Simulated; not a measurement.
Molecular dynamics of CH3NO + CO

input.yaml

```yaml
crystal:
  periodic: [false, false, false]
  atoms:
    - { symbol: C, position_ang: [-0.119087, -0.333637, -2.305025] }
    - { symbol: O, position_ang: [0.444952, 0.200254, -3.142012] }
    - { symbol: "N", position_ang: [-0.521939, -0.497129, 0.87517] }
    - { symbol: C, position_ang: [0.387832, 0.511176, 0.935723] }
    - { symbol: O, position_ang: [0.934617, 1.028151, -0.030959] }
    - { symbol: H, position_ang: [-0.780609, -0.861376, -0.046835] }
    - { symbol: H, position_ang: [-0.943922, -0.884644, 1.717491] }
    - { symbol: H, position_ang: [0.598157, 0.837304, 1.996447] }
basis:
  gaussian: { orbitals: def2-SVP }
hamiltonian:
  xc: pbe
  dispersion: d4
md:
  timestep: 0.25
  n_steps: 150
  ensemble: nvt_langevin
  temperature: 300.0
  initial_velocities: maxwell_boltzmann
  seed: 545138
  friction: 0.05
scf:
  lower_state_search: "off"
```

Command:

```bash
$ dft run input.yaml --threads 1 --pin off --max-ram 2048MiB --backend cpu --events-out ev --progress --plain --runs-dir out
```

It starts from a relaxed structure.

Output, in part (one step line in 6, the closing report, with atoms numbered from 0):

```
md step     0: t =     0.00 fs  T =   262.5 K  F+E_penalty+E_count = -7692.32853295 eV  E_kin = 0.271446 eV  (18 SCF iters)
md step     6: t =     1.50 fs  T =   276.0 K  F+E_penalty+E_count = -7692.28769680 eV  E_kin = 0.285440 eV  (23 SCF iters)
md step    12: t =     3.00 fs  T =   228.9 K  F+E_penalty+E_count = -7692.23266387 eV  E_kin = 0.236752 eV  (23 SCF iters)
md step    18: t =     4.50 fs  T =   287.7 K  F+E_penalty+E_count = -7692.23802910 eV  E_kin = 0.297454 eV  (23 SCF iters)
md step    24: t =     6.00 fs  T =   262.2 K  F+E_penalty+E_count = -7692.21719696 eV  E_kin = 0.271097 eV  (22 SCF iters)
md step    30: t =     7.50 fs  T =   181.4 K  F+E_penalty+E_count = -7692.19411171 eV  E_kin = 0.187559 eV  (23 SCF iters)
md step    36: t =     9.00 fs  T =   159.7 K  F+E_penalty+E_count = -7692.19063236 eV  E_kin = 0.165108 eV  (24 SCF iters)
md step    42: t =    10.50 fs  T =   215.1 K  F+E_penalty+E_count = -7692.17396230 eV  E_kin = 0.222439 eV  (24 SCF iters)
md step    48: t =    12.00 fs  T =   252.7 K  F+E_penalty+E_count = -7692.15585311 eV  E_kin = 0.261305 eV  (24 SCF iters)
md step    54: t =    13.50 fs  T =   262.3 K  F+E_penalty+E_count = -7692.19622851 eV  E_kin = 0.271231 eV  (24 SCF iters)
md step    60: t =    15.00 fs  T =   214.9 K  F+E_penalty+E_count = -7692.15033039 eV  E_kin = 0.222248 eV  (24 SCF iters)
md step    66: t =    16.50 fs  T =   181.0 K  F+E_penalty+E_count = -7692.12893459 eV  E_kin = 0.187127 eV  (24 SCF iters)
md step    72: t =    18.00 fs  T =   213.1 K  F+E_penalty+E_count = -7692.18413293 eV  E_kin = 0.220392 eV  (24 SCF iters)
md step    78: t =    19.50 fs  T =   245.3 K  F+E_penalty+E_count = -7692.17053691 eV  E_kin = 0.253656 eV  (23 SCF iters)
md step    84: t =    21.00 fs  T =   195.5 K  F+E_penalty+E_count = -7692.11569784 eV  E_kin = 0.202175 eV  (24 SCF iters)
md step    90: t =    22.50 fs  T =   322.5 K  F+E_penalty+E_count = -7692.19145715 eV  E_kin = 0.333482 eV  (24 SCF iters)
md step    96: t =    24.00 fs  T =   362.5 K  F+E_penalty+E_count = -7692.16944739 eV  E_kin = 0.374846 eV  (24 SCF iters)
md step   102: t =    25.50 fs  T =   347.3 K  F+E_penalty+E_count = -7692.10282545 eV  E_kin = 0.359166 eV  (24 SCF iters)
md step   108: t =    27.00 fs  T =   360.9 K  F+E_penalty+E_count = -7692.10721994 eV  E_kin = 0.373244 eV  (24 SCF iters)
md step   114: t =    28.50 fs  T =   281.4 K  F+E_penalty+E_count = -7692.09850771 eV  E_kin = 0.290987 eV  (23 SCF iters)
md step   120: t =    30.00 fs  T =   302.6 K  F+E_penalty+E_count = -7692.11625524 eV  E_kin = 0.312902 eV  (24 SCF iters)
md step   126: t =    31.50 fs  T =   347.1 K  F+E_penalty+E_count = -7692.15665544 eV  E_kin = 0.358957 eV  (24 SCF iters)
md step   132: t =    33.00 fs  T =   284.6 K  F+E_penalty+E_count = -7692.11289510 eV  E_kin = 0.294300 eV  (24 SCF iters)
md step   138: t =    34.50 fs  T =   326.6 K  F+E_penalty+E_count = -7692.15170269 eV  E_kin = 0.337758 eV  (23 SCF iters)
md step   144: t =    36.00 fs  T =   327.5 K  F+E_penalty+E_count = -7692.18245651 eV  E_kin = 0.338689 eV  (23 SCF iters)
md step   150: t =    37.50 fs  T =   295.3 K  F+E_penalty+E_count = -7692.17238643 eV  E_kin = 0.305335 eV  (23 SCF iters)
Total energy: -7692.17241223 eV, -282.6821222077 hartree
Atom 0 at    -0.095107    -0.184351    -2.227779 Å, force     0.565893     0.467416    -1.661394 eV/Å
Atom 1 at     0.385197     0.248860    -3.191858 Å, force    -0.675839    -0.595455     1.645878 eV/Å
Atom 2 at    -0.608179    -0.349969     0.999967 Å, force    -0.203931    -0.118081     1.348722 eV/Å
Atom 3 at     0.415354     0.552445     0.977544 Å, force     0.865426     0.039203    -1.027635 eV/Å
Atom 4 at     1.001280     0.884645    -0.077586 Å, force    -0.624350    -0.116534     1.890564 eV/Å
Atom 5 at    -0.803673    -0.855049     0.128603 Å, force    -0.153229     0.121265     0.070017 eV/Å
Atom 6 at    -1.041013    -0.652359     1.913168 Å, force     0.552546     0.312829    -1.255295 eV/Å
Atom 7 at     0.722346     0.920737     2.040354 Å, force    -0.326517    -0.110643    -1.010855 eV/Å
Dipole moment:    -0.428594    -0.372211     0.563233 e Å
```

The run went to its last step. A run of 0.037 ps of so small a system gives no equilibrium averages.

The same pairs are bonded in the first frame and the last. Pairs count as bonded within 1.25 times the sum of covalent radii (0.12 Å more for H–H).

Last frame:

```xyz
8
Properties=species:S:1:pos:R:3
C -0.095 -0.184 -2.228
O 0.385 0.249 -3.192
N -0.608 -0.350 1.000
C 0.415 0.552 0.978
O 1.001 0.885 -0.078
H -0.804 -0.855 0.129
H -1.041 -0.652 1.913
H 0.722 0.921 2.040
```

Run time: 3.5 min on 1 thread of Arm Neoverse V1, with other jobs on the host, peak memory 0.098 GiB.
